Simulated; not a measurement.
System: fluorite SrCl2. Method: G0W0@PBEsol (plane waves, hard PAW, contour deformation, complete-basis limit).

Settings: largest k mesh 6×6×6 (not extrapolated in the mesh).

The cell has the measured lattice: a = b = c = 6.977 Å, α = β = γ = 90.00°.

Problem. Estimate the band gap that the calculation returns.

Solution. 
band gap: 7.67 eV

Note: cell and atoms aren't relaxed at this level; the gap holds a correction of +0.30 eV to the complete basis.

Spin–orbit coupling is not included.

The computed numbers hold no vibrational or temperature effects.
